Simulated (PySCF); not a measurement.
1,2,4-triazine, C₃H₃N₃.
SMILES: `c1cnncn1`

The closed-shell ground state was solved at several levels (PySCF, density fitting, gas phase, non-relativistic). Geometry: PBE0-D3(BJ)/def2-TZVP; no solvent, vibrations or thermal averaging.

```
         level  basis functions  total energy (Eh)  HOMO (eV)  LUMO (eV)  gap (eV)  dipole (D)
 PBE0/pcSseg-2              258          -280.1021      -7.14      -2.25      4.89        2.64
B97-2/pcSseg-2              258          -280.3201      -6.86      -2.31      4.55        2.62
  KT3/pcSseg-2              258          -284.7622      -5.77      -3.13      2.64        2.50
```

What might wB97X-D/pcSseg-2 (258 basis functions) give for the same quantities?

Total energy -280.3211 Eh, HOMO -9.06 eV, LUMO -0.44 eV, gap 8.62 eV, dipole 2.68 D.

Over all these levels, which gives the widest orbital gap and which the narrowest?

wB97X-D/pcSseg-2 (range-separated hybrid) has the widest, 8.62 eV, and KT3/pcSseg-2 (GGA) the narrowest, 2.64 eV. From the narrowest to the widest the HOMO moves by -3.29 eV and the LUMO by +2.69 eV.

In the pcSseg-2 basis, how does the gap go with the fixed share of exact exchange?

KT3 (0 %) 2.64 eV; B97-2 (21 %) 4.55 eV; PBE0 (25 %) 4.89 eV. Each rise in the share widens the gap here.

How far do the dipole and the HOMO energy spread over the levels?

The dipole runs from 2.50 to 2.68 D (mean 2.61 D) and the HOMO from -9.06 to -5.77 eV.

The pairwise dispersion term of wB97X-D wasn't added to the energies; at a given geometry it leaves orbitals and properties as they are.

Wall times with 9 atoms in the input: B97-2/pcSseg-2 NMR shielding, 41 s; PBE0/pcSseg-2 NMR shielding, 48 s; wB97X-D/pcSseg-2 NMR shielding, 55 s; KT3/pcSseg-2 NMR shielding, 56 s. They ran on one thread of Arm Neoverse N1. This isn't a like-for-like benchmark. The hosts were shared with other jobs.
